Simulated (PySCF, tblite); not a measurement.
# C₂H₄Si: diradical character, part 2 of 4

tblite 0.8.0 and PySCF 2.14.0. Atoms count from 0. The steps go on from the part before.

## Step 9: Diradical character: B3LYP/def2-TZVP, geometry of multiplicity 3

Job settings and geometry (Å):

```
{"job": {"kind": "bs", "xc": "B3LYP", "basis": "def2-TZVP", "rks": true, "grid": 1}, "charge": 0, "high_spin_multiplicity": 3}
C      1.840113     1.061290    -0.095920
C      1.116693    -0.041080    -0.004376
Si    -0.770301    -0.001999    -0.009595
H      1.642419    -1.011861     0.084564
H     -1.298473    -0.439693     1.319452
H     -1.229461     1.385886    -0.300832
H     -1.294322    -0.942733    -1.047448
```

Level: B3LYP/def2-TZVP high-spin, broken-symmetry and restricted single points, gas phase.

Log:

```text
high-spin state, multiplicity 3
final grid: 26664 points
cycle   1  E = -367.9434455965  dE = -3.282e-02  |g| = 4.698e-02  |ddm| = 2.944e-01
cycle   2  E = -367.9467889885  dE = -3.343e-03  |g| = 4.351e-02  |ddm| = 9.758e-02
cycle   3  E = -367.9481938656  dE = -1.405e-03  |g| = 2.008e-02  |ddm| = 4.027e-02
cycle   4  E = -367.9488969464  dE = -7.031e-04  |g| = 1.712e-02  |ddm| = 3.488e-02
cycle   5  E = -367.9493598141  dE = -4.629e-04  |g| = 4.949e-03  |ddm| = 3.243e-02
cycle   6  E = -367.9494148013  dE = -5.499e-05  |g| = 2.049e-03  |ddm| = 1.304e-02
cycle   7  E = -367.9494199360  dE = -5.135e-06  |g| = 5.499e-04  |ddm| = 3.590e-03
cycle   8  E = -367.9494203446  dE = -4.085e-07  |g| = 1.556e-04  |ddm| = 1.181e-03
cycle   9  E = -367.9494204064  dE = -6.180e-08  |g| = 7.260e-05  |ddm| = 4.277e-04
cycle  10  E = -367.9494204250  dE = -1.863e-08  |g| = 4.619e-05  |ddm| = 1.946e-04
cycle  11  E = -367.9494204415  dE = -1.652e-08  |g| = 3.484e-05  |ddm| = 2.212e-04
cycle  12  E = -367.9494204589  dE = -1.737e-08  |g| = 2.573e-05  |ddm| = 3.778e-04
cycle  13  E = -367.9494204633  dE = -4.371e-09  |g| = 1.115e-05  |ddm| = 2.338e-04
converged SCF energy = -367.9494204633

broken-symmetry state, M_S = 0, start: spins of the second site flipped
final grid: 26664 points
cycle   1  E = -368.0049278145  dE = -8.259e-02  |g| = 1.018e-01  |ddm| = 6.783e-01
cycle   2  E = -368.0235266852  dE = -1.860e-02  |g| = 8.403e-02  |ddm| = 3.219e-01
cycle   3  E = -368.0277328670  dE = -4.206e-03  |g| = 6.065e-02  |ddm| = 1.047e-01
cycle   4  E = -368.0308233011  dE = -3.090e-03  |g| = 2.548e-02  |ddm| = 7.583e-02
cycle   5  E = -368.0324778253  dE = -1.655e-03  |g| = 1.346e-02  |ddm| = 7.042e-02
cycle   6  E = -368.0330980185  dE = -6.202e-04  |g| = 8.499e-03  |ddm| = 3.675e-02
cycle   7  E = -368.0337039549  dE = -6.059e-04  |g| = 5.158e-03  |ddm| = 5.582e-02
cycle   8  E = -368.0339453746  dE = -2.414e-04  |g| = 2.281e-03  |ddm| = 4.449e-02
cycle   9  E = -368.0339852585  dE = -3.988e-05  |g| = 8.186e-04  |ddm| = 1.943e-02
cycle  10  E = -368.0339898261  dE = -4.568e-06  |g| = 2.893e-04  |ddm| = 7.117e-03
cycle  11  E = -368.0339901887  dE = -3.626e-07  |g| = 7.401e-05  |ddm| = 2.553e-03
cycle  12  E = -368.0339901921  dE = -3.435e-09  |g| = 4.874e-05  |ddm| = 1.231e-04
converged SCF energy = -368.0339901921

<S^2> high spin = 2.0306, broken symmetry = 0.0000
E(HS) - E(BS) = 18560.91 cm-1
J_noodleman = -18560.91 cm-1
J_unprojected = -9280.46 cm-1
J_yamaguchi = -9140.76 cm-1

restricted closed-shell singlet
final grid: 26664 points
cycle   1  E = -368.0260760169  dE = -5.143e-03  |g| = 1.618e-01  |ddm| = 6.748e-01
cycle   2  E = -367.9969617827  dE =  2.911e-02  |g| = 3.666e-01  |ddm| = 4.425e-01
cycle   3  E = -368.0339039202  dE = -3.694e-02  |g| = 1.813e-02  |ddm| = 2.511e-01
cycle   4  E = -368.0339786750  dE = -7.475e-05  |g| = 6.428e-03  |ddm| = 2.204e-02
cycle   5  E = -368.0339898425  dE = -1.117e-05  |g| = 1.048e-03  |ddm| = 5.799e-03
cycle   6  E = -368.0339901858  dE = -3.433e-07  |g| = 1.520e-04  |ddm| = 1.093e-03
cycle   7  E = -368.0339901936  dE = -7.829e-09  |g| = 6.077e-05  |ddm| = 2.269e-04
converged SCF energy = -368.0339901936
```

Run time: 12 s. Hardware: 1 thread of Arm Neoverse N1, shared host; peak memory 0.38 GiB.

The broken-symmetry state collapsed to a closed shell, so its J has no meaning.

Key values:

| quantity | value |
| --- | --- |
| closed shell less high spin | -53.1 kcal/mol |

## Step 10: Diradical character: CAM-B3LYP/def2-TZVP, geometry of multiplicity 3

Settings changed since step 9:

```diff
@@ -1,2 +1,2 @@
-{"job": {"kind": "bs", "xc": "B3LYP", "basis": "def2-TZVP", "rks": true, "grid": 1}, "charge": 0, "high_spin_multiplicity": 3}
+{"job": {"kind": "bs", "xc": "CAM-B3LYP", "basis": "def2-TZVP", "rks": true, "grid": 1}, "charge": 0, "high_spin_multiplicity": 3}
 C      1.840113     1.061290    -0.095920
```

With the program's defaults for keys left out, this is: CAM-B3LYP/def2-TZVP high-spin, broken-symmetry and restricted single points, gas phase.

Log:

```text
high-spin state, multiplicity 3
final grid: 26664 points
cycle   1  E = -367.8725209001  dE = -2.757e-02  |g| = 4.549e-02  |ddm| = 2.446e-01
cycle   2  E = -367.8764018908  dE = -3.881e-03  |g| = 3.169e-02  |ddm| = 7.538e-02
cycle   3  E = -367.8777638541  dE = -1.362e-03  |g| = 2.023e-02  |ddm| = 3.234e-02
cycle   4  E = -367.8791007688  dE = -1.337e-03  |g| = 1.254e-02  |ddm| = 4.300e-02
cycle   5  E = -367.8796287218  dE = -5.280e-04  |g| = 5.978e-03  |ddm| = 3.111e-02
cycle   6  E = -367.8797821893  dE = -1.535e-04  |g| = 1.769e-03  |ddm| = 2.212e-02
cycle   7  E = -367.8797928847  dE = -1.070e-05  |g| = 7.500e-04  |ddm| = 5.643e-03
cycle   8  E = -367.8797939512  dE = -1.066e-06  |g| = 2.686e-04  |ddm| = 1.588e-03
cycle   9  E = -367.8797941588  dE = -2.076e-07  |g| = 7.689e-05  |ddm| = 7.651e-04
cycle  10  E = -367.8797941861  dE = -2.726e-08  |g| = 4.483e-05  |ddm| = 2.280e-04
cycle  11  E = -367.8797942027  dE = -1.667e-08  |g| = 3.399e-05  |ddm| = 1.816e-04
cycle  12  E = -367.8797942190  dE = -1.626e-08  |g| = 2.381e-05  |ddm| = 2.411e-04
cycle  13  E = -367.8797942289  dE = -9.879e-09  |g| = 1.506e-05  |ddm| = 2.609e-04
converged SCF energy = -367.8797942289

broken-symmetry state, M_S = 0, start: spins of the second site flipped
final grid: 26664 points
cycle   1  E = -367.9080430215  dE = -5.544e-02  |g| = 8.106e-02  |ddm| = 3.656e-01
cycle   2  E = -367.9352976857  dE = -2.725e-02  |g| = 5.807e-02  |ddm| = 2.313e-01
cycle   3  E = -367.9482281269  dE = -1.293e-02  |g| = 4.567e-02  |ddm| = 1.481e-01
cycle   4  E = -367.9555504611  dE = -7.322e-03  |g| = 3.471e-02  |ddm| = 1.263e-01
cycle   5  E = -367.9609644767  dE = -5.414e-03  |g| = 1.685e-02  |ddm| = 1.493e-01
cycle   6  E = -367.9618483143  dE = -8.838e-04  |g| = 1.156e-02  |ddm| = 3.452e-02
cycle   7  E = -367.9630226574  dE = -1.174e-03  |g| = 8.175e-03  |ddm| = 7.041e-02
cycle   8  E = -367.9636351042  dE = -6.124e-04  |g| = 3.982e-03  |ddm| = 6.171e-02
cycle   9  E = -367.9638046998  dE = -1.696e-04  |g| = 1.555e-03  |ddm| = 3.946e-02
cycle  10  E = -367.9638275684  dE = -2.287e-05  |g| = 6.267e-04  |ddm| = 1.535e-02
cycle  11  E = -367.9638299886  dE = -2.420e-06  |g| = 2.085e-04  |ddm| = 5.581e-03
cycle  12  E = -367.9638300864  dE = -9.778e-08  |g| = 7.569e-05  |ddm| = 1.492e-03
cycle  13  E = -367.9638301037  dE = -1.730e-08  |g| = 3.804e-05  |ddm| = 4.673e-04
cycle  14  E = -367.9638301082  dE = -4.524e-09  |g| = 2.799e-05  |ddm| = 7.514e-05
converged SCF energy = -367.9638301082

<S^2> high spin = 2.0389, broken symmetry = 0.0000
E(HS) - E(BS) = 18443.74 cm-1
J_noodleman = -18443.74 cm-1
J_unprojected = -9221.87 cm-1
J_yamaguchi = -9045.79 cm-1

restricted closed-shell singlet
final grid: 26664 points
cycle   1  E = -367.9605013267  dE = -9.550e-03  |g| = 1.085e-01  |ddm| = 4.983e-01
cycle   2  E = -367.9578015417  dE =  2.700e-03  |g| = 1.526e-01  |ddm| = 1.679e-01
cycle   3  E = -367.9638004286  dE = -5.999e-03  |g| = 8.637e-03  |ddm| = 1.059e-01
cycle   4  E = -367.9638245546  dE = -2.413e-05  |g| = 3.102e-03  |ddm| = 1.392e-02
cycle   5  E = -367.9638292681  dE = -4.714e-06  |g| = 1.002e-03  |ddm| = 3.604e-03
cycle   6  E = -367.9638300817  dE = -8.136e-07  |g| = 2.026e-04  |ddm| = 2.812e-03
cycle   7  E = -367.9638301096  dE = -2.789e-08  |g| = 5.691e-05  |ddm| = 4.345e-04
cycle   8  E = -367.9638301119  dE = -2.232e-09  |g| = 1.896e-05  |ddm| = 1.780e-04
converged SCF energy = -367.9638301119
```

It took 16 s on 1 thread of Arm Neoverse N1, shared host; peak memory 0.45 GiB.

The broken-symmetry state collapsed to a closed shell, so its J has no meaning.

Key values:

| quantity | value |
| --- | --- |
| closed shell less high spin | -52.7 kcal/mol |

## Step 11: Diradical character: B3LYP/def2-TZVP, grid 3, geometry of multiplicity 3

Settings changed since step 10:

```diff
@@ -1,2 +1,2 @@
-{"job": {"kind": "bs", "xc": "CAM-B3LYP", "basis": "def2-TZVP", "rks": true, "grid": 1}, "charge": 0, "high_spin_multiplicity": 3}
+{"job": {"kind": "bs", "xc": "B3LYP", "basis": "def2-TZVP", "rks": true, "grid": 3}, "charge": 0, "high_spin_multiplicity": 3}
 C      1.840113     1.061290    -0.095920
```

Method: B3LYP/def2-TZVP high-spin, broken-symmetry and restricted single points, gas phase.

Log:

```text
high-spin state, multiplicity 3
coarse grid: 6280 points
cycle   1  E = -367.9115908993  dE =  6.214e-02  |g| = 1.667e-01  |ddm| = 1.477e+00
cycle   2  E = -367.9002690346  dE =  1.132e-02  |g| = 2.459e-01  |ddm| = 6.052e-01
cycle   3  E = -367.9370771507  dE = -3.681e-02  |g| = 7.521e-02  |ddm| = 4.493e-01
cycle   4  E = -367.9412594490  dE = -4.182e-03  |g| = 6.616e-02  |ddm| = 1.286e-01
cycle   5  E = -367.9446444438  dE = -3.385e-03  |g| = 3.304e-02  |ddm| = 8.066e-02
cycle   6  E = -367.9472495805  dE = -2.605e-03  |g| = 3.083e-02  |ddm| = 1.102e-01
cycle   7  E = -367.9493785799  dE = -2.129e-03  |g| = 2.400e-02  |ddm| = 8.979e-02
cycle   8  E = -367.9519520686  dE = -2.573e-03  |g| = 1.419e-02  |ddm| = 1.231e-01
cycle   9  E = -367.9538749370  dE = -1.923e-03  |g| = 6.084e-03  |ddm| = 1.371e-01
cycle  10  E = -367.9539701996  dE = -9.526e-05  |g| = 9.718e-03  |ddm| = 1.970e-02
cycle  11  E = -367.9541423088  dE = -1.721e-04  |g| = 1.607e-02  |ddm| = 9.515e-02
cycle  12  E = -367.9543125000  dE = -1.702e-04  |g| = 1.138e-03  |ddm| = 3.134e-02
cycle  13  E = -367.9543218868  dE = -9.387e-06  |g| = 1.528e-03  |ddm| = 1.131e-02
final grid: 86648 points
cycle  14  E = -367.9494164389  dE = -1.164e-05  |g| = 1.840e-03  |ddm| = 1.345e-02
cycle  15  E = -367.9494146411  dE =  1.798e-06  |g| = 2.876e-03  |ddm| = 4.310e-03
cycle  16  E = -367.9494196864  dE = -5.045e-06  |g| = 6.668e-04  |ddm| = 2.538e-03
cycle  17  E = -367.9494201603  dE = -4.739e-07  |g| = 3.219e-04  |ddm| = 6.941e-04
cycle  18  E = -367.9494206371  dE = -4.768e-07  |g| = 1.597e-04  |ddm| = 1.187e-03
cycle  19  E = -367.9494208260  dE = -1.890e-07  |g| = 7.900e-05  |ddm| = 9.502e-04
cycle  20  E = -367.9494208749  dE = -4.887e-08  |g| = 5.598e-05  |ddm| = 4.323e-04
cycle  21  E = -367.9494209038  dE = -2.891e-08  |g| = 3.552e-05  |ddm| = 3.657e-04
cycle  22  E = -367.9494209233  dE = -1.947e-08  |g| = 1.160e-05  |ddm| = 4.825e-04
cycle  23  E = -367.9494209248  dE = -1.521e-09  |g| = 4.193e-06  |ddm| = 1.522e-04
converged SCF energy = -367.9494209248

broken-symmetry state, M_S = 0, start: spins of the second site flipped
final grid: 86648 points
cycle   1  E = -368.0053947909  dE = -8.273e-02  |g| = 1.004e-01  |ddm| = 6.681e-01
cycle   2  E = -368.0235092457  dE = -1.811e-02  |g| = 8.291e-02  |ddm| = 3.181e-01
cycle   3  E = -368.0276512645  dE = -4.142e-03  |g| = 6.057e-02  |ddm| = 1.040e-01
cycle   4  E = -368.0307861763  dE = -3.135e-03  |g| = 2.496e-02  |ddm| = 7.571e-02
cycle   5  E = -368.0324612785  dE = -1.675e-03  |g| = 1.347e-02  |ddm| = 7.117e-02
cycle   6  E = -368.0330952385  dE = -6.340e-04  |g| = 8.528e-03  |ddm| = 3.747e-02
cycle   7  E = -368.0337101965  dE = -6.150e-04  |g| = 5.146e-03  |ddm| = 5.692e-02
cycle   8  E = -368.0339465675  dE = -2.364e-04  |g| = 2.258e-03  |ddm| = 4.420e-02
cycle   9  E = -368.0339849217  dE = -3.835e-05  |g| = 8.005e-04  |ddm| = 1.904e-02
cycle  10  E = -368.0339893152  dE = -4.393e-06  |g| = 2.801e-04  |ddm| = 7.028e-03
cycle  11  E = -368.0339896477  dE = -3.325e-07  |g| = 7.188e-05  |ddm| = 2.460e-03
cycle  12  E = -368.0339896510  dE = -3.257e-09  |g| = 4.828e-05  |ddm| = 1.323e-04
converged SCF energy = -368.0339896510

<S^2> high spin = 2.0306, broken symmetry = 0.0000
E(HS) - E(BS) = 18560.69 cm-1
J_noodleman = -18560.69 cm-1
J_unprojected = -9280.34 cm-1
J_yamaguchi = -9140.67 cm-1

restricted closed-shell singlet
final grid: 86648 points
cycle   1  E = -368.0260736798  dE = -5.142e-03  |g| = 1.618e-01  |ddm| = 6.749e-01
cycle   2  E = -367.9969504113  dE =  2.912e-02  |g| = 3.667e-01  |ddm| = 4.426e-01
cycle   3  E = -368.0339034089  dE = -3.695e-02  |g| = 1.813e-02  |ddm| = 2.512e-01
cycle   4  E = -368.0339781359  dE = -7.473e-05  |g| = 6.427e-03  |ddm| = 2.204e-02
cycle   5  E = -368.0339893012  dE = -1.117e-05  |g| = 1.048e-03  |ddm| = 5.799e-03
cycle   6  E = -368.0339896446  dE = -3.433e-07  |g| = 1.520e-04  |ddm| = 1.093e-03
cycle   7  E = -368.0339896524  dE = -7.834e-09  |g| = 6.077e-05  |ddm| = 2.269e-04
converged SCF energy = -368.0339896524
```

It took 29 s on 1 thread of Arm Neoverse N1, shared host; peak memory 0.53 GiB.

The broken-symmetry state collapsed to a closed shell, so its J has no meaning.

In short:

| quantity | value |
| --- | --- |
| closed shell less high spin | -53.1 kcal/mol |

## Step 12: Diradical character: B3LYP/3-21G, geometry of multiplicity 3

Settings changed since step 11:

```diff
@@ -1,2 +1,2 @@
-{"job": {"kind": "bs", "xc": "B3LYP", "basis": "def2-TZVP", "rks": true, "grid": 3}, "charge": 0, "high_spin_multiplicity": 3}
+{"job": {"kind": "bs", "xc": "B3LYP", "basis": "3-21G", "rks": true, "grid": 1, "x2c": false}, "charge": 0, "high_spin_multiplicity": 3}
 C      1.840113     1.061290    -0.095920
```

Method: B3LYP/3-21G high-spin, broken-symmetry and restricted single points, gas phase.

Log:

```text
high-spin state, multiplicity 3
final grid: 26664 points
cycle   1  E = -365.8744051354  dE = -1.006e-01  |g| = 1.512e-01  |ddm| = 1.817e+00
cycle   2  E = -365.7844455188  dE =  8.996e-02  |g| = 4.471e-01  |ddm| = 1.321e+00
cycle   3  E = -365.9104762610  dE = -1.260e-01  |g| = 1.102e-01  |ddm| = 7.041e-01
cycle   4  E = -365.9171920686  dE = -6.716e-03  |g| = 1.019e-01  |ddm| = 2.127e-01
cycle   5  E = -365.9232456751  dE = -6.054e-03  |g| = 5.913e-02  |ddm| = 1.466e-01
cycle   6  E = -365.9270834574  dE = -3.838e-03  |g| = 4.303e-02  |ddm| = 1.512e-01
cycle   7  E = -365.9301177492  dE = -3.034e-03  |g| = 3.114e-02  |ddm| = 1.502e-01
cycle   8  E = -365.9338894175  dE = -3.772e-03  |g| = 1.238e-02  |ddm| = 2.942e-01
cycle   9  E = -365.9342034609  dE = -3.140e-04  |g| = 6.509e-03  |ddm| = 4.858e-02
cycle  10  E = -365.9343207208  dE = -1.173e-04  |g| = 1.445e-03  |ddm| = 3.664e-02
cycle  11  E = -365.9343395754  dE = -1.885e-05  |g| = 1.102e-03  |ddm| = 2.315e-02
cycle  12  E = -365.9343407738  dE = -1.198e-06  |g| = 3.194e-04  |ddm| = 1.959e-03
cycle  13  E = -365.9343409486  dE = -1.748e-07  |g| = 4.457e-04  |ddm| = 1.882e-03
cycle  14  E = -365.9343412220  dE = -2.734e-07  |g| = 5.167e-05  |ddm| = 2.085e-03
cycle  15  E = -365.9343412283  dE = -6.342e-09  |g| = 3.804e-05  |ddm| = 4.733e-04
converged SCF energy = -365.9343412283

broken-symmetry state, M_S = 0, start: spins of the second site flipped
final grid: 26664 points
cycle   1  E = -365.9862785842  dE = -7.940e-02  |g| = 7.827e-02  |ddm| = 9.293e-01
cycle   2  E = -366.0057724373  dE = -1.949e-02  |g| = 6.960e-02  |ddm| = 5.000e-01
cycle   3  E = -366.0094222774  dE = -3.650e-03  |g| = 4.737e-02  |ddm| = 1.225e-01
cycle   4  E = -366.0120944863  dE = -2.672e-03  |g| = 1.602e-02  |ddm| = 1.163e-01
cycle   5  E = -366.0134249567  dE = -1.330e-03  |g| = 9.485e-03  |ddm| = 1.003e-01
cycle   6  E = -366.0138887313  dE = -4.638e-04  |g| = 6.835e-03  |ddm| = 4.750e-02
cycle   7  E = -366.0145326004  dE = -6.439e-04  |g| = 3.568e-03  |ddm| = 1.046e-01
cycle   8  E = -366.0147137886  dE = -1.812e-04  |g| = 1.247e-03  |ddm| = 7.073e-02
cycle   9  E = -366.0147281316  dE = -1.434e-05  |g| = 4.371e-04  |ddm| = 1.760e-02
cycle  10  E = -366.0147307257  dE = -2.594e-06  |g| = 1.222e-04  |ddm| = 1.130e-02
cycle  11  E = -366.0147307372  dE = -1.153e-08  |g| = 1.465e-05  |ddm| = 3.194e-04
cycle  12  E = -366.0147307379  dE = -6.704e-10  |g| = 6.790e-06  |ddm| = 1.033e-04
converged SCF energy = -366.0147307379

<S^2> high spin = 2.0366, broken symmetry = 0.0000
E(HS) - E(BS) = 17643.46 cm-1
J_noodleman = -17643.46 cm-1
J_unprojected = -8821.73 cm-1
J_yamaguchi = -8663.26 cm-1

restricted closed-shell singlet
final grid: 26664 points
cycle   1  E = -366.0096343422  dE = -3.583e-03  |g| = 1.297e-01  |ddm| = 8.548e-01
cycle   2  E = -365.9920315085  dE =  1.760e-02  |g| = 2.848e-01  |ddm| = 4.277e-01
cycle   3  E = -366.0146935070  dE = -2.266e-02  |g| = 1.105e-02  |ddm| = 2.692e-01
cycle   4  E = -366.0147292870  dE = -3.578e-05  |g| = 2.121e-03  |ddm| = 1.548e-02
cycle   5  E = -366.0147306853  dE = -1.398e-06  |g| = 3.270e-04  |ddm| = 3.392e-03
cycle   6  E = -366.0147307369  dE = -5.161e-08  |g| = 4.342e-05  |ddm| = 6.759e-04
cycle   7  E = -366.0147307379  dE = -1.057e-09  |g| = 2.035e-05  |ddm| = 1.306e-04
converged SCF energy = -366.0147307379
```

Run time: 3.5 s. Hardware: 1 thread of Arm Neoverse N1, shared host; peak memory 0.53 GiB.

The broken-symmetry state collapsed to a closed shell, so its J has no meaning.

J and the spin gap of this run are not to be taken as properties: the basis is very small.

From this job:

| quantity | value |
| --- | --- |
| closed shell less high spin | -50.4 kcal/mol |

## Step 13: Diradical character: CAM-B3LYP/def2-TZVP, other SCF options, geometry of multiplicity 3

Settings changed since step 12:

```diff
@@ -1,2 +1,2 @@
-{"job": {"kind": "bs", "xc": "B3LYP", "basis": "3-21G", "rks": true, "grid": 1, "x2c": false}, "charge": 0, "high_spin_multiplicity": 3}
+{"job": {"kind": "bs", "xc": "CAM-B3LYP", "basis": "def2-TZVP", "rks": true, "grid": 1, "scf": {"conv": 0.001, "max_cycle": 93}}, "charge": 0, "high_spin_multiplicity": 3}
 C      1.840113     1.061290    -0.095920
```

Method: CAM-B3LYP/def2-TZVP high-spin, broken-symmetry and restricted single points, gas phase.

Log:

```text
high-spin state, multiplicity 3
final grid: 26664 points
cycle   1  E = -367.8243116832  dE =  4.920e-02  |g| = 1.778e-01  |ddm| = 1.476e+00
cycle   2  E = -367.8425859536  dE = -1.827e-02  |g| = 1.406e-01  |ddm| = 4.904e-01
cycle   3  E = -367.8541371261  dE = -1.155e-02  |g| = 3.078e-02  |ddm| = 2.294e-01
cycle   4  E = -367.8557051156  dE = -1.568e-03  |g| = 1.568e-02  |ddm| = 6.576e-02
cycle   5  E = -367.8563610464  dE = -6.559e-04  |g| = 1.013e-02  |ddm| = 3.456e-02
converged SCF energy = -367.8563610464

broken-symmetry state, M_S = 0, start: spins of the second site flipped
final grid: 26664 points
cycle   1  E = -367.8516874859  dE = -5.892e-03  |g| = 2.521e-02  |ddm| = 1.163e-01
cycle   2  E = -367.8587273879  dE = -7.040e-03  |g| = 3.239e-02  |ddm| = 1.204e-01
cycle   3  E = -367.8610100470  dE = -2.283e-03  |g| = 3.618e-02  |ddm| = 2.815e-02
cycle   4  E = -367.8534454592  dE =  7.565e-03  |g| = 2.695e-02  |ddm| = 1.152e-01
cycle   5  E = -367.8511237002  dE =  2.322e-03  |g| = 1.746e-02  |ddm| = 1.119e-01
cycle   6  E = -367.8513146803  dE = -1.910e-04  |g| = 8.891e-03  |ddm| = 2.205e-02
converged SCF energy = -367.8513146803

<S^2> high spin = 2.0097, broken symmetry = 1.0212
E(HS) - E(BS) = -1107.55 cm-1
J_noodleman = 1107.55 cm-1
J_unprojected = 553.77 cm-1
J_yamaguchi = 1120.50 cm-1

restricted closed-shell singlet
final grid: 26664 points
cycle   1  E = -367.8908326693  dE =  3.763e-02  |g| = 5.411e-01  |ddm| = 5.952e-01
cycle   2  E = -367.8239631477  dE =  6.687e-02  |g| = 7.427e-01  |ddm| = 8.352e-01
cycle   3  E = -367.9637410932  dE = -1.398e-01  |g| = 1.605e-02  |ddm| = 5.148e-01
cycle   4  E = -367.9638116852  dE = -7.059e-05  |g| = 7.407e-03  |ddm| = 3.569e-02
converged SCF energy = -367.9638116852
```

It took 10 s on 1 thread of Arm Neoverse N1, shared host; peak memory 0.53 GiB.

**Diagnosis.** The input is at fault (SCF threshold too loose), so its values are no properties of the molecule.

## Step 14: Diradical character: CASSCF and SC-NEVPT2/def2-TZVP (2,2), geometry of multiplicity 1

Job settings and geometry (Å):

```
{"job": {"kind": "cas", "basis": "def2-TZVP", "active": "magnetic"}, "charge": 0, "high_spin_multiplicity": 3}
C      0.743537    -0.150159     0.050428
C      1.932131    -0.392561     0.143177
Si    -1.048006     0.215315    -0.089511
H      2.982773    -0.606924     0.224545
H     -1.729670    -0.135415     1.189995
H     -1.239121     1.667404    -0.371831
H     -1.634975    -0.587851    -1.200959
```

Level: CASSCF and SC-NEVPT2/def2-TZVP spin states, gas phase.

Log:

```text
start orbitals: natural orbitals of the high-spin HF determinant (converged)
active space: 2 electrons in 2 orbitals, 14 closed; orbitals optimised for multiplicities 3 1
macro   0  E = -366.8730326350  dE =  0.000e+00  |g| = 1.924e-01
macro   1  E = -366.8761899222  dE = -3.157e-03  |g| = 7.180e-02
macro   2  E = -366.8766060151  dE = -4.161e-04  |g| = 1.371e-02
macro   3  E = -366.8766506902  dE = -4.468e-05  |g| = 6.351e-03
macro   4  E = -366.8766649561  dE = -1.427e-05  |g| = 4.862e-03
macro   5  E = -366.8766708399  dE = -5.884e-06  |g| = 2.828e-03
macro   6  E = -366.8766724395  dE = -1.600e-06  |g| = 9.683e-04
macro   7  E = -366.8766726206  dE = -1.811e-07  |g| = 2.476e-04
macro   8  E = -366.8766726355  dE = -1.486e-08  |g| = 8.292e-05
CASSCF converged, mean energy = -366.8766726355
2S+1 = 3  root 0  E(CAS) = -366.78009145  E(NEVPT2) = -367.15697011  occupations 1.000 1.000
2S+1 = 1  root 0  E(CAS) = -366.97325382  E(NEVPT2) = -367.40240163  occupations 1.999 0.001
2S+1 = 1  root 1  E(CAS) = -366.76044542  E(NEVPT2) = -367.13826923  occupations 1.000 1.000
2S+1 = 1  root 2  E(CAS) = -366.47363566  E(NEVPT2) = -366.84612283  occupations 1.999 0.001
D(spin-spin) = 0.1484 cm-1, E/D = 0.056
D(spin-orbit) = -0.0000 cm-1, D(total) = 0.1484 cm-1, E/D = 0.056
```

Wall time 5.8 s (1 thread of Arm Neoverse N1, shared host); peak memory 0.53 GiB.

J and the spin gap of this run are not to be taken as properties: bonds changed.

(Continued in part 3 of 4.)
